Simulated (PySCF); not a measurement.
# One shape, several levels: triplet C6H12

Aim: a comparison of 6 runs (U-wB97X/6-31G*, UB2PLYP/6-31G*, UB3LYP/6-31G*, UCAM-B3LYP/6-31G*, UM06-2X/6-31G*, USCS-MP2/6-31G*) of triplet C6H12. 

The calculation is run with PySCF 2.14.0.

2 further runs of the same task are left out: 2 set aside as unsound or not needed.

## 1. The system as given

C6H12: 18 atoms, total charge 0, spin state triplet. As SMILES of the parent species, `CC/C=C\CC`. The coordinates come from a GFN2-xTB relaxation. This is one conformer, not always the lowest. That shape belongs to the parent species and isn't relaxed for this state.

Some bond lengths: C1–C2 1.529 Å, C2–C3 1.498 Å, C3–C4 1.324 Å, C4–C5 1.498 Å, C5–C6 1.529 Å, C1–H7 1.088 Å, C1–H8 1.088 Å, C1–H9 1.088 Å, C2–H10 1.089 Å, C2–H11 1.093 Å, C3–H12 1.084 Å, C4–H13 1.083 Å, C5–H14 1.093 Å, C5–H15 1.090 Å, C6–H16 1.088 Å, C6–H17 1.088 Å. Some angles: C1–C2–C3 110.8°, C2–C3–C4 127.4°, C3–C4–C5 127.3°, C4–C5–C6 110.8°, C1–C2–H10 109.5°, C1–C2–H11 108.9°, C3–C2–H10 111.0°, C3–C2–H11 108.7°, C2–C1–H7 110.5°, C2–C1–H8 110.3°.

## 2. A single-point energy at U-wB97X/6-31G(d) (spherical functions) (run 1)

File calc.py:

```python
from pyscf import gto, dft

molecule = gto.Mole()
molecule.atom = [
    ('C', (-1.270810, -2.288900, 0.493200)),
    ('C', (-0.551450, -1.050990, 1.029810)),
    ('C', (0.754690, -0.847440, 0.326110)),
    ('C', (1.058180, 0.101030, -0.546550)),
    ('C', (0.178460, 1.219570, -1.013950)),
    ('C', (0.613170, 2.547990, -0.393440)),
    ('H', (-2.204270, -2.449070, 1.028060)),
    ('H', (-1.492950, -2.166420, -0.564310)),
    ('H', (-0.648530, -3.172910, 0.611530)),
    ('H', (-1.195450, -0.179410, 0.919020)),
    ('H', (-0.356370, -1.188710, 2.096810)),
    ('H', (1.504010, -1.593550, 0.562370)),
    ('H', (2.056190, 0.117420, -0.967780)),
    ('H', (0.254010, 1.294500, -2.102060)),
    ('H', (-0.864600, 1.026500, -0.764890)),
    ('H', (0.529940, 2.502170, 0.690030)),
    ('H', (1.647570, 2.767300, -0.647700)),
    ('H', (-0.011810, 3.360910, -0.756260)),
]
molecule.spin = 2
molecule.verbose = 3
molecule.max_memory = 1860
molecule.basis = '6-31g*'
molecule.build()

mf = dft.UKS(molecule, xc='wb97x')
mf.conv_tol = 1e-10
mf.grids.level = 5
mf.kernel()
if not mf.converged:
    mf = mf.newton().run(mf.mo_coeff, mf.mo_occ)

e_tot = mf.e_tot
print('E = %.10f Eh' % e_tot)
```

On the command line:

```console
$ OMP_NUM_THREADS=1 python calc.py
```

Output:

```text
WARN: HOMO -0.00562540588899063 >= LUMO -0.278544891878473

converged SCF energy = -235.611079520697  <S^2> = 2.0081557  2S+1 = 3.0054322
E = -235.6110795207 Eh
```

Wall time 2.1 min (1 thread of Arm Neoverse V2, shared host); peak memory 0.61 GiB.

## 3. The energy at UB2PLYP/6-31G(d) (spherical functions) (run 2)

File geometry.xyz:

```xyz
18

C     -1.270810    -2.288900     0.493200
C     -0.551450    -1.050990     1.029810
C      0.754690    -0.847440     0.326110
C      1.058180     0.101030    -0.546550
C      0.178460     1.219570    -1.013950
C      0.613170     2.547990    -0.393440
H     -2.204270    -2.449070     1.028060
H     -1.492950    -2.166420    -0.564310
H     -0.648530    -3.172910     0.611530
H     -1.195450    -0.179410     0.919020
H     -0.356370    -1.188710     2.096810
H      1.504010    -1.593550     0.562370
H      2.056190     0.117420    -0.967780
H      0.254010     1.294500    -2.102060
H     -0.864600     1.026500    -0.764890
H      0.529940     2.502170     0.690030
H      1.647570     2.767300    -0.647700
H     -0.011810     3.360910    -0.756260
```

File input.py:

```python
from pyscf import gto, dft, mp

molecule = gto.Mole()
molecule.atom = 'geometry.xyz'
molecule.basis = '6-31g*'
molecule.verbose = 4
molecule.max_memory = 1860
molecule.spin = 2
molecule.build()

myscf = dft.UKS(molecule)
myscf.xc = '0.53*HF + 0.47*B88, 0.73*LYP'
myscf.conv_tol = 1e-10
myscf.grids.level = 5
myscf.kernel()
if not myscf.converged:
    myscf = myscf.newton().run(myscf.mo_coeff, myscf.mo_occ)

pt = mp.MP2(myscf, frozen=6).run()
energy = myscf.e_tot + 0.27 * pt.e_corr
print('PT2 part  %.8f' % (0.27 * pt.e_corr))
print(f'total energy: {energy:.8f} hartree')
```

On the command line:

```console
$ OMP_NUM_THREADS=1 python input.py
```

Output:

```text
PySCF version 2.14.0

[... 69 lines left out ...]
WARN: HOMO -0.0124753978626155 >= LUMO -0.277121405615958
[... 54 lines left out ...]
converged SCF energy = -235.116375600851  <S^2> = 2.0112859  2S+1 = 3.0075145
[... 1 line left out ...]
******** <class 'pyscf.mp.ump2.UMP2'> ********
nocc = (np.int64(19), np.int64(17)), nmo = (102, 102)
frozen orbitals 6
E(UMP2) = -236.003188380699  E_corr = -0.88681277984831
E(SCS-UMP2) = -235.997246595444  E_corr = -0.88087099459294
E_corr(same-spin) = -0.211505009105806
E_corr(oppo-spin) = -0.675307770742504
PT2 part  -0.23943945
total energy: -235.35581505 hartree
```

It took 97 s on 1 thread of Arm Neoverse V2, shared host; peak memory 0.61 GiB.

Runs 3 to 4 aren't shown in full; the table further down has their settings and results.

## 4. A single-point energy at UM06-2X/6-31G(d) (spherical functions) (run 5)

File input.py:

```python
from pyscf import gto, dft

mol = gto.M(
    atom=[
    ('C', (-1.270810, -2.288900, 0.493200)),
    ('C', (-0.551450, -1.050990, 1.029810)),
    ('C', (0.754690, -0.847440, 0.326110)),
    ('C', (1.058180, 0.101030, -0.546550)),
    ('C', (0.178460, 1.219570, -1.013950)),
    ('C', (0.613170, 2.547990, -0.393440)),
    ('H', (-2.204270, -2.449070, 1.028060)),
    ('H', (-1.492950, -2.166420, -0.564310)),
    ('H', (-0.648530, -3.172910, 0.611530)),
    ('H', (-1.195450, -0.179410, 0.919020)),
    ('H', (-0.356370, -1.188710, 2.096810)),
    ('H', (1.504010, -1.593550, 0.562370)),
    ('H', (2.056190, 0.117420, -0.967780)),
    ('H', (0.254010, 1.294500, -2.102060)),
    ('H', (-0.864600, 1.026500, -0.764890)),
    ('H', (0.529940, 2.502170, 0.690030)),
    ('H', (1.647570, 2.767300, -0.647700)),
    ('H', (-0.011810, 3.360910, -0.756260)),
],
    verbose=4,
    max_memory=1860,
    basis='6-31g*',
    spin=2,
)

mf = dft.UKS(mol, xc='m06-2x')
mf.grids.level = 5
mf.conv_tol = 1e-10
mf.kernel()
if not mf.converged:
    mf = mf.newton().run(mf.mo_coeff, mf.mo_occ)

energy = mf.e_tot
print(f'total energy: {energy:.8f} hartree')
```

On the command line:

```console
$ OMP_NUM_THREADS=1 python input.py
```

Output:

```text
PySCF version 2.14.0

[... 68 lines left out ...]
WARN: HOMO -0.0309863892071065 >= LUMO -0.286589118787214
[... 54 lines left out ...]
converged SCF energy = -235.538994185633  <S^2> = 2.0085139  2S+1 = 3.0056706
total energy: -235.53899419 hartree
```

Run time: 3.7 min. Hardware: 1 thread of Arm Neoverse V2, shared host; peak memory 0.65 GiB.

## 5. A single-point energy at USCS-MP2/6-31G(d) (spherical functions) (run 6)

File run.py:

```python
from pyscf import gto, mp

mol = gto.M(
    atom='''
C     -2.401483    -4.325394     0.932013
C     -1.042089    -1.986083     1.946059
C      1.426157    -1.601430     0.616259
C      1.999670     0.190919    -1.032830
C      0.337241     2.304653    -1.916088
C      1.158723     4.815003    -0.743494
H     -4.165467    -4.628072     1.942752
H     -2.821267    -4.093940    -1.066391
H     -1.225544    -5.995931     1.155624
H     -2.259073    -0.339036     1.736696
H     -0.673442    -2.246336     3.962397
H      2.842167    -3.011373     1.062725
H      3.885636     0.221892    -1.828839
H      0.480009     2.446250    -3.972318
H     -1.633857     1.939804    -1.445433
H      1.001441     4.728416     1.303968
H      3.113456     5.229439    -1.223976
H     -0.022318     6.351199    -1.429124
''',
    unit='bohr',
    verbose=3,
    charge=0,
    spin=2,
    max_memory=1860,
    basis='6-31g*',
)

hf = mol.UHF()
hf.conv_tol = 1e-10
hf.kernel()
if not hf.converged:
    hf = hf.newton().run(hf.mo_coeff, hf.mo_occ)

pt = mp.MP2(hf, frozen=6).run()
etot = hf.e_tot + 1.2 * pt.e_corr_os + pt.e_corr_ss / 3
print('E(%s) = %.9f' % ('SCS-MP2', etot))
```

On the command line:

```console
$ OMP_NUM_THREADS=1 python run.py
```

Output:

```text
WARN: HOMO 0.0651885226572699 >= LUMO -0.242433002618661

converged SCF energy = -234.041192975823  <S^2> = 2.0225614  2S+1 = 3.0150034
E(UMP2) = -234.767459314153  E_corr = -0.726266338329412
E(SCS-UMP2) = -234.763172063254  E_corr = -0.72197908743088
E(SCS-MP2) = -234.763172063
```

Run time: 6.9 s. Hardware: 1 thread of Arm Neoverse V2, shared host; peak memory 0.36 GiB.

## 6. Overview of the runs

| run | level | frozen core orbitals | integration grid | energy (Eh) | dipole moment (D) of the reference | HOMO energy (eV) | LUMO energy (eV) | wall time |
| --- | --- | --- | --- | --- | --- | --- | --- | --- |
| 1 | U-wB97X/6-31G* (spherical functions) | – | 5 | -235.611080 | 0.07 | -4.51 | -1.11 | 2.1 min |
| 2 | UB2PLYP/6-31G* (spherical functions) | 6 | 5 | -235.355815 | 0.01 | -3.42 | -1.39 | 97 s |
| 3 | UB3LYP/6-31G* (spherical functions) | – | 5 | -235.678625 | 0.05 | -1.96 | – | 89 s |
| 4 | UCAM-B3LYP/6-31G* (spherical functions) | – | 5 | -235.523352 | 0.06 | -3.54 | -2.04 | 2.1 min |
| 5 | UM06-2X/6-31G* (spherical functions) | – | 5 | -235.538994 | 0.01 | -3.28 | -2.09 | 3.7 min |
| 6 | USCS-MP2/6-31G* (spherical functions) | 6 | – | -234.763172 | 0.02 | -5.60 | 1.94 | 6.9 s |

## 7. Outcome

| quantity | value |
| --- | --- |
| run 6: total energy | -234.76317 Eh |
| run 6: dipole moment (Hartree–Fock density) | 0.02 D |
| run 6: HOMO energy (Hartree–Fock orbitals) (highest over α and β) | -5.60 eV |
| run 6: LUMO energy (Hartree–Fock orbitals) (lowest over α and β) | 1.94 eV |
| run 6: correlation energy (6 core orbitals frozen) | -722.0 mEh |
| run 6: ⟨S²⟩ of the reference determinant | 2.023 |

Over runs 1, 2, 3, 4, 5 the dipole moment (its size) runs from 0.01 D (UM06-2X/6-31G*) to 0.07 D (U-wB97X/6-31G*). Totals of different functionals can't be ranked against each other. All runs together took 11 min, the longest 3.7 min.
